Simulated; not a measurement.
Process, species as SMILES: C[O-] → [CH2-]O

Wanted: isomerisation energy (electronic), in kcal/mol. Terms: dispersion terms only where a functional's name holds one; no spin-orbit coupling; 6-31G* and kin with 6d, 5d where marked; non-relativistic. First-principles rows: single points at B3LYP-D3(BJ) geometries. Sets without +, aug- or the D of def2-TZVPD hold no diffuse functions, which anions need.

| species | coefficient | E at PBE/6-31G*, Eh | E at wB97M-V/def2-TZVPD, Eh |
|---|---|---|---|
| C[O-] | -1 | -114.93108 | -115.09933 |
| [CH2-]O | +1 | -114.85309 | -115.04256 |

 1 Eh = 627.5095 kcal/mol.

Work the quantity out at each level.


- PBE/6-31G*: the sum of coefficient times E is 0.07799 Eh, or 48.94 kcal/mol. Result: 48.9 kcal/mol.
- wB97M-V/def2-TZVPD: the sum of coefficient times E is 0.05677 Eh, or 35.62 kcal/mol. Result: 35.6 kcal/mol.
